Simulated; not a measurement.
A made-up structure of C₃H₄F (charge -1), singlet:

C1  (-0.874, 0.783, 0.528)
C2  (-0.207, -0.223, -0.137)
C3  (1.120, -0.518, -0.365)
F4  (-1.071, -1.155, -0.709)
H5  (-1.945, 0.890, 0.418)
H6  (-0.316, 1.561, 1.034)
H7  (-0.743, 0.451, 1.526)
H8  (1.893, 0.140, 0.010)
(Å)

It is relaxed with PBE-D4/def2-SVPD and then PBE0-D4/def2-TZVPD. Atoms count as bonded within 1.22 times the sum of their covalent radii (H–H: 0.88 Å). The end point is not checked to be a true minimum.

Question: Does its bonding change? (A judgement: the text doesn't fix the answer.)

Answer: The calculation gives: No: no bond forms or breaks.

Where it ends: The first stage lowers the energy by 1.81 eV in 11 steps. It ends as C₃H₄F ([CH][C]([CH3])[F]), total charge -1:
C1  (-0.812, 0.699, 0.727)
C2  (-0.092, -0.314, -0.113)
C3  (1.143, -0.462, -0.542)
F4  (-1.093, -1.280, -0.458)
H5  (-1.644, 1.167, 0.180)
H6  (-0.122, 1.484, 1.040)
H7  (-1.251, 0.245, 1.628)
H8  (1.729, 0.392, -0.157)
(Å)

Labels in which every atom is bracketed show which atoms are joined, not bond orders.

For scale, one of the runs: PBE0-D4/def2-TZVPD relaxation, 187 basis functions, launched by `dft run in.yaml --threads 2 --pin off --events-out ev --progress --plain --max-ram 4352MiB`. The run took about 30 s on 2 CPU threads of an Arm Neoverse V2 (shared host).
